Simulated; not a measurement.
A nudged elastic band was laid between two geometries of C3H5 (8 atoms, charge 0, multiplicity 2).

Theory: UKS PBE0-D4/STO-3G.

* movable images: 5
* climbing image: yes
* spring: 5.0 eV/Å²
* optimiser: quadratic models (default)
* start path: through a guess of the saddle point
* force threshold: 0.03 eV/Å
* iteration limit: 60
* end points: relaxed

Image 0:

```xyz
8
Properties=species:S:1:pos:R:3
C -0.962 -0.252 -0.184
C 0.037 0.764 0.261
C 0.446 -0.697 0.034
H -1.549 -0.273 -1.108
H 0.378 1.526 -0.447
H -0.001 1.116 1.298
H 0.674 -1.296 0.922
H 1.070 -0.945 -0.832
```

Image 6:

```xyz
8
Properties=species:S:1:pos:R:3
C -0.775 0.116 0.175
C 0.479 0.899 -0.029
C 0.583 -0.588 0.049
H -1.494 0.029 -0.647
H 0.743 1.558 -0.864
H -1.243 0.124 1.165
H 0.998 -1.038 0.957
H 0.800 -1.158 -0.861
```

Task: Which bonds break or form, and what moves?

Result: Bonds broken: C2–H6. Bonds formed: C1–H6.  The two ends are copies of one structure, up to a mirror image or an exchange of like atoms.

Task: What energy profile does the band end with?

Result: It converged. The highest image is number 3 of 0 to 6, 3.07 eV above the ends, which have the same energy within 2 meV. Neighbouring images differ by up to 1.6 eV, so the band resolves the path poorly. A vibrational analysis at the climbing image gives one clearly imaginary mode, 2656i cm⁻¹: a first-order saddle point. Limits of this set-up: minimal basis.

```tsv
image	path coordinate (Å)	energy (eV)	C2–H6 (Å)	C1–H6 (Å)
0	0.00	0.00	1.10	2.23
1	0.39	0.28	1.09	2.03
2	0.77	1.43	1.12	1.69
3	1.16	3.07	1.31	1.31
4	1.55	1.43	1.69	1.12
5	1.93	0.28	2.03	1.09
6	2.32	0.00	2.23	1.10
```

Task: What is the geometry of the highest image?

Result: 
```xyz
8
Properties=species:S:1:pos:R:3
C -0.869 -0.095 -0.029
C 0.295 0.825 0.096
C 0.526 -0.668 0.064
H -1.679 -0.195 -0.755
H 0.667 1.660 -0.502
H -0.649 0.693 0.996
H 0.867 -1.220 0.948
H 0.935 -1.057 -0.874
```

Time of the run: 72 s on 1 thread of Arm Neoverse N1, on a shared host, peak memory 0.17 GiB.
